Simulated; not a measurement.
in.yaml

```yaml
crystal:
  periodic: [false, false, false]
  atoms:
    - {symbol: N, position_ang: [0.002338, -0.148188, 2.380211]}
    - {symbol: Al, position_ang: [0.001486, -0.056775, 0.589928]}
    - {symbol: N, position_ang: [0.049464, -0.219786, -1.137665]}
    - {symbol: H, position_ang: [-0.053289, 0.424749, -1.832473]}
basis:
  gaussian: {orbitals: cc-pVDZ}
magnetization: {spin_polarized: true, initial_magnetization: 0}
hamiltonian: {xc: {name: wB97M-V}}
output: {forces: true, orbitals: {seedname: orbitals}}
```

```sh
$ dft run in.yaml --threads 1 --pin off --events-out ev --progress --plain --max-ram 2393MiB
```

Output:

```
  # Of w^i u^j: cxij and so on, Table III.
  gx(w, u) = 1 - cx + cx01*u + cx10*w
  gss(w, u) = css00 + css04*u^4 + css10*w + css20*w^2 + css43*w^4*u^3
  gos(w, u) = cos00 + cos10*w + (cos20 + cos21*u)*w^2 + (cos60 + cos61*u)*w^6
      + integral(e_c_pw_mod_opposite_spin*gos(b97_w_opposite, b97_u_opposite)) + vv10(b, c)
498 factors; integrals over basis functions are off by at most 7.4e-4 eV
146 factors; integrals over basis functions are off by at most 1.7e-5 eV
mean field evaluation 1: about -9575.9603 eV, gradient 4.3e1 eV
mean field evaluation 2: about -9519.5145 eV, gradient 9.6e1 eV
mean field evaluation 4: about -9585.1147 eV, gradient 5.4e0 eV
mean field evaluation 8: about -9585.3256 eV, gradient 5.2e-1 eV
mean field evaluation 16: about -9585.3726 eV, gradient 2.6e-2 eV
mean field evaluation 32: about -9585.3740 eV, gradient 1.1e-3 eV
mean field evaluation 64: about -9586.3959 eV, gradient 1.7e-1 eV
mean field evaluation 96: about -9586.3371 eV, gradient 4.0e-1 eV
mean field evaluation 128: about -9586.3540 eV, gradient 4.4e-1 eV
mean field -9586.39809549 eV, -352.2936321152 hartree, gradient 1.1e-7 eV, S^2 1.019196; 11 other end points of the search recorded, 0 dependent functions left out
the calculation of the forces begins
reference -9586.39813576 eV, -352.2936335952 hartree; 14, 14 occupied and 37, 37 virtual orbitals, 498 factors
Total energy: -9586.39813576 eV, -352.2936335952 hartree
Atom 0 at     0.002338    -0.148188     2.380211 Å, force    -0.006374     0.073280    -0.980774 eV/Å
Atom 1 at     0.001486    -0.056775     0.589928 Å, force    -0.010970    -0.035507     2.074355 eV/Å
Atom 2 at     0.049464    -0.219786    -1.137665 Å, force     0.416174    -2.544311     1.719357 eV/Å
Atom 3 at    -0.053289     0.424749    -1.832473 Å, force    -0.398829     2.506538    -2.812938 eV/Å
Dipole moment:    -0.043659     0.288467    -0.774194 e Å
```

Forces (eV/Å):
```
N   -0.006  0.073 -0.981
Al  -0.011 -0.036  2.074
N    0.416 -2.544  1.719
H   -0.399  2.507 -2.813
```

Ran on 1 thread of Arm Neoverse V2, shared host: 54 s wall, 0.21 GiB peak host memory.
